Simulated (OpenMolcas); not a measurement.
# doublet H2S+: a chain of runs

Aim: a series of 9 runs (ROHF/3-21G, CASSCF(7,6)/3-21G, CASPT2(7,6)/3-21G, CASPT2[IPEA 0](7,6)/3-21G, SC-NEVPT2(7,6)/3-21G, PC-NEVPT2(7,6)/3-21G, MC-PDFT[tPBE](7,6)/3-21G, MRCI(7,6)/3-21G, and more) of doublet H2S+. 

Program for the calculation: OpenMolcas 26.06.

1 further run of the same task is left out (set aside as unsound or not needed).

### 1 The structure to begin with

H2S+: 3 atoms, total charge +1, spin state doublet. SMILES of the parent species: `S`. The coordinates come from a PBE0-D4/def2-TZVP relaxation. That shape belongs to the parent species and isn't relaxed for this state.

Bond lengths: S1–H2 1.341 Å, S1–H3 1.341 Å. Angles: H2–S1–H3 92.3°.

### 2 A single-point energy at ROHF/3-21G (run 1)

Input file step1.input:

```
&GATEWAY
BasLib = $CurrDir
BasisSet
S.3-21G....
S1 0.495500 -0.280600 0.243900 angstrom
End of Basis
BasisSet
H.3-21G....
H2 0.097900 0.997700 0.162400 angstrom
H3 -0.593400 -0.717100 -0.406300 angstrom
End of Basis
&SEWARD
&SCF
UHF
Charge = 1
Spin = 2
PrOrbitals = 1 1
&RASSCF
FileOrb = $Project.UnaOrb
Spin = 2
Nactel = 1 0 0
Inactive = 8
Ras2 = 1
OutOrbitals = Canonical
OrbListing = Nothing
```

The basis set 3-21G is read from a file made from the Basis Set Exchange's data (not shown).

Started as:

```bash
$ export MOLCAS_MEM=1860
$ pymolcas step1.input > step1.log
```

Output (excerpt; [...] marks lines left out):

```text
--- Start Module: gateway ---
[...]
--- Stop Module: gateway /rc=_RC_ALL_IS_WELL_ ---
[...]
      Basis functions           17
[...]
--- Start Module: scf ---
[...]
       Convergence after  13 Iterations
[...]
::    Total SCF energy                               -396.3497457127
[...]
      Total spin, S                                     0.5035036872
[...]
--- Stop Module: scf /rc=_RC_ALL_IS_WELL_ ---
--- Start Module: rasscf ---
[...]
      Number of active orbitals                  1
[...]
      Spin quantum number                      0.5
[...]
      Active orbitals                            1
[...]
      Number of CSFs                             1
[...]
      Number of root(s) required                 1
[...]
      Convergence after  6 iterations
[...]
      printout of CI-coefficients larger than  0.05 for root  1
      energy=    -396.348118
      conf/sym  1     Coeff  Weight
             1  u   1.00000 1.00000
      Natural orbitals and occupation numbers for root  1
      sym 1:   1.000000
      ************************************************************************************************************************
      *                                                    Final results                                                     *
[...]
::    RASSCF root number  1 Total energy:   -396.34811827
[...]
      Total electronic charge=   17.000000
      Total            charge=    1.000000
[...]
      Dipole Moment (debye):
      Origin of the operator (angstrom)=    0.4514   -0.2556    0.2222
                   X= -1.9721E+00               Y=  1.1168E+00               Z= -9.7072E-01           Total=  2.4655E+00
      Center of Charge (angstrom)
[...]
--- Stop Module: rasscf /rc=_RC_ALL_IS_WELL_ ---
[...]
```

It took 3 s on 1 thread of Intel Xeon Platinum 8259CL at 2.50GHz (Skylake/Cascade Lake), shared host; peak memory 0.37 GiB.

### 3 A single-point energy at CASSCF(7,6)/3-21G (run 2)

Input file step2.input:

```
&GATEWAY
 BasLib
 $CurrDir
 BasisSet
 S.3-21G....
 S1 0.495500 -0.280600 0.243900 angstrom
 End of Basis
 BasisSet
 H.3-21G....
 H2 0.097900 0.997700 0.162400 angstrom
 H3 -0.593400 -0.717100 -0.406300 angstrom
 End of Basis

&SEWARD

&RASSCF
 FileOrb
 $CurrDir/step1.RasOrb
 Spin
 2
 Nactel
 7 0 0
 Inactive
 5
 Ras2
 6
 OrbListing
 Nothing
```

The basis set 3-21G is read from a file made from the Basis Set Exchange's data (not shown).

Started as:

```bash
$ export MOLCAS_MEM=1860
$ pymolcas step2.input > step2.log
```

Output (excerpt; [...] marks lines left out):

```text
--- Start Module: gateway ---
[...]
--- Stop Module: gateway /rc=_RC_ALL_IS_WELL_ ---
--- Start Module: seward ---
[...]
      Basis functions           17
--- Stop Module: seward /rc=_RC_ALL_IS_WELL_ ---
--- Start Module: rasscf ---
[...]
      Number of active orbitals                  6
[...]
      Spin quantum number                      0.5
[...]
      Active orbitals                            6
[...]
      Number of CSFs                           210
[...]
      Number of root(s) required                 1
[...]
      Convergence after  9 iterations
[...]
      printout of CI-coefficients larger than  0.05 for root  1
      energy=    -396.391221
      conf/sym  111111     Coeff  Weight
             1  222u00  -0.98345 0.96718
            37  220u02  -0.05991 0.00359
            42  2ududu   0.05512 0.00304
            44  2uduud   0.09405 0.00885
            56  202u20  -0.08570 0.00734
            61  202u02  -0.05035 0.00253
      Natural orbitals and occupation numbers for root  1
      sym 1:   1.996960   1.965973   1.974833   1.000000   0.035095   0.027139
      ************************************************************************************************************************
      *                                                    Final results                                                     *
[...]
::    RASSCF root number  1 Total energy:   -396.39122065
[...]
      Total electronic charge=   17.000000
      Total            charge=    1.000000
[...]
      Dipole Moment (debye):
      Origin of the operator (angstrom)=    0.4514   -0.2556    0.2222
                   X= -1.8206E+00               Y=  1.0310E+00               Z= -8.9615E-01           Total=  2.2761E+00
      Center of Charge (angstrom)
[...]
--- Stop Module: rasscf /rc=_RC_ALL_IS_WELL_ ---
[...]
```

Wall time 2.4 s (1 thread of Intel Xeon Platinum 8259CL at 2.50GHz (Skylake/Cascade Lake), shared host); peak memory 0.37 GiB.

Runs 3 to 8 aren't shown in full; the table further down has their settings and results.

### 4 The energy at MRACPF(7,6)/3-21G (run 9)

Input file step9.inp:

```
&GATEWAY
  BasLib=$CurrDir
  BasisSet
  S.3-21G....
  S1 0.495500 -0.280600 0.243900 angstrom
  End of Basis
  BasisSet
  H.3-21G....
  H2 0.097900 0.997700 0.162400 angstrom
  H3 -0.593400 -0.717100 -0.406300 angstrom
  End of Basis

&SEWARD

&RASSCF
  FileOrb=$CurrDir/step2.RasOrb
  Spin=2
  Nactel=7 0 0
  Inactive=5
  Ras2=6
  OrbListing=Nothing

&MOTRA
  LumOrb
  Frozen=5

&GUGA
  Electrons=7
  Spin=2
  Inactive=0
  Active=6
  CIAll=1

&MRCI
  ACPF
```

The basis set 3-21G is read from a file made from the Basis Set Exchange's data (not shown).

Started as:

```bash
$ export MOLCAS_MEM=1860
$ pymolcas step9.inp > step9.log
```

Output (excerpt; [...] marks lines left out):

```text
--- Start Module: gateway ---
[...]
--- Stop Module: gateway /rc=_RC_ALL_IS_WELL_ ---
[...]
      Basis functions           17
[...]
      Number of active orbitals                  6
[...]
      Spin quantum number                      0.5
[...]
      Active orbitals                            6
[...]
      Number of CSFs                           210
[...]
      Number of root(s) required                 1
[...]
      Convergence after  5 iterations
[...]
      printout of CI-coefficients larger than  0.05 for root  1
      energy=    -396.391221
      conf/sym  111111     Coeff  Weight
             1  222u00  -0.98345 0.96718
            37  220u02  -0.05990 0.00359
            42  2ududu   0.05512 0.00304
            44  2uduud   0.09406 0.00885
            56  202u20  -0.08570 0.00734
            61  202u02  -0.05035 0.00253
      Natural orbitals and occupation numbers for root  1
      sym 1:   1.996960   1.965971   1.974830   1.000000   0.035098   0.027141
      ************************************************************************************************************************
      *                                                    Final results                                                     *
[...]
::    RASSCF root number  1 Total energy:   -396.39122065
[...]
      Dipole Moment (debye):
      Origin of the operator (angstrom)=    0.4514   -0.2556    0.2222
                   X= -1.8206E+00               Y=  1.0310E+00               Z= -8.9613E-01           Total=  2.2761E+00
      Center of Charge (angstrom)
[...]
      *** WARNING: Default frozen orbitals is overwritten by user input.
      *** Default values:   5
[...]
--- Start Module: guga ---
[...]
--- Stop Module: guga /rc=_RC_ALL_IS_WELL_ ---
--- Start Module: mrci ---
[...]
       USE THE DEFAULT ACPF G-VALUE GFAC=  0.28571428571428570
[...]
    MR ACPF CALCULATION.
[...]
            REFERENCE CI ENERGY:  -396.39122065
[...]
        ACPF CORRELATION ENERGY:    -0.02509659
                    ACPF ENERGY:  -396.41631724
[...]
      Total electronic charge=   17.000000
      Total            charge=    1.000000
[...]
  ACPF State   1     Total energy:   -396.41631724
[...]
--- Stop Module: mrci /rc=_RC_ALL_IS_WELL_ ---
[...]
```

Run time: 2.8 s. Hardware: 1 thread of Intel Xeon Platinum 8259CL at 2.50GHz (Skylake/Cascade Lake), shared host; peak memory 0.37 GiB.

### 5 The series

| run | level | active rule | inactive | energy (Eh) | wall time |
| --- | --- | --- | --- | --- | --- |
| 1 | ROHF/3-21G | – | – | -396.348118 | 3 s |
| 2 | CASSCF(7,6)/3-21G | full valence | 5 | -396.391221 | 2.4 s |
| 3 | CASPT2(7,6)/3-21G | full valence | 5 | -396.411899 | 2.4 s |
| 4 | CASPT2[IPEA 0](7,6)/3-21G | full valence | 5 | -396.412458 | 2.4 s |
| 5 | SC-NEVPT2(7,6)/3-21G | full valence | 5 | -396.410503 | 2.5 s |
| 6 | PC-NEVPT2(7,6)/3-21G | full valence | 5 | -396.410911 | 2.4 s |
| 7 | MC-PDFT[tPBE](7,6)/3-21G | full valence | 5 | -396.815161 | 2.6 s |
| 8 | MRCI(7,6)/3-21G | full valence | 5 | -396.416099 | 2.8 s |
| 9 | MRACPF(7,6)/3-21G | full valence | 5 | -396.416317 | 2.8 s |

### 6 Summary of results

| quantity | value |
| --- | --- |
| run 9, MRACPF(7,6)/3-21G: total energy | -396.41632 Eh |

**Reading.** Below the ROHF energy at the same shape and in the same basis (3-21G): CASSCF(7,6) -43.1 mEh; CASPT2(7,6) -63.8 mEh; CASPT2[IPEA 0](7,6) -64.3 mEh; SC-NEVPT2(7,6) -62.4 mEh; PC-NEVPT2(7,6) -62.8 mEh; MRCI(7,6) -68.0 mEh. Active-space methods hold only the correlation inside their space unless a perturbation or CI step follows. All runs together took 23 s, the longest 3 s.
